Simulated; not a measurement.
Input (CCSD(T)/aug-cc-pV(D+d)Z):
A basis named .json is the Basis Set Exchange file of that set.

Input:
```yaml
crystal:
  periodic: [false, false, false]
  atoms:
    - {symbol: S, position_ang: [0.00303761, -0.00614235, 0.36569188]}
    - {symbol: O, position_ang: [0.01672100, 1.24449272, -0.34505602]}
    - {symbol: O, position_ang: [-0.02279623, -1.23220801, -0.38632774]}
basis:
  gaussian:
    orbitals: aug-cc-pV_D+d_Z.json
magnetization: {spin_polarized: false}
correlation: {method: ccsd_t, electrons: outside_noble_gas}
output: {forces: true}
```

End of the output:

```
mean field evaluation 1: about -14887.2496 eV, gradient 4.5e1 eV
mean field evaluation 2: about -14887.2505 eV, gradient 4.5e1 eV
mean field evaluation 4: about -14891.0231 eV, gradient 2.8e0 eV
mean field evaluation 8: about -14891.0500 eV, gradient 2.9e-4 eV
mean field evaluation 16: about -14891.0482 eV, gradient 1.8e-1 eV
mean field -14891.05004188 eV, -547.2359955227 hartree, gradient 1.4e-6 eV, S^2 0.000000; 0 other end points of the search recorded, 0 dependent functions left out; unrestricted orbitals would lower it
7 core orbitals not correlated
reference -14891.05004188 eV, -547.2359955227 hartree; 9, 9 occupied and 62, 62 virtual orbitals, 749 factors
densities: 0.26 GiB planned
second order -15.12181299 eV of doubles, -0.00000000 eV of singles
coupled cluster: 0.20 GiB planned
cycle   1  -14.30675652 eV  change    8.2e-1 eV  update   1.4e-1
cycle   2  -14.88869980 eV  change   -5.8e-1 eV  update   5.4e-2
cycle   3  -15.03705151 eV  change   -1.5e-1 eV  update   2.2e-2
cycle   4  -15.01987736 eV  change    1.7e-2 eV  update   5.9e-3
cycle   5  -15.01897448 eV  change    9.0e-4 eV  update   2.5e-3
cycle   6  -15.01999418 eV  change   -1.0e-3 eV  update   7.0e-4
cycle   7  -15.01940435 eV  change    5.9e-4 eV  update   2.6e-4
cycle   8  -15.01927616 eV  change    1.3e-4 eV  update   7.5e-5
cycle   9  -15.01930885 eV  change   -3.3e-5 eV  update   2.9e-5
cycle  10  -15.01929502 eV  change    1.4e-5 eV  update   1.0e-5
cycle  11  -15.01929857 eV  change   -3.5e-6 eV  update   3.6e-6
coupled cluster: 0.20 GiB planned
perturbative correction -0.68707715 eV, -0.0252496194 hartree
the calculation of the forces begins
Total energy: -14906.75641759 eV, -547.8131941841 hartree
Atom 0 at     0.003038    -0.006142     0.365692 Å, force     0.014538    -0.029396     1.750145 eV/Å
Atom 1 at     0.016721     1.244493    -0.345056 Å, force     0.019054     1.664470    -0.847581 eV/Å
Atom 2 at    -0.022796    -1.232208    -0.386328 Å, force    -0.033592    -1.635073    -0.902565 eV/Å
Dipole moment:     0.002918    -0.005901     0.351335 e Å
```
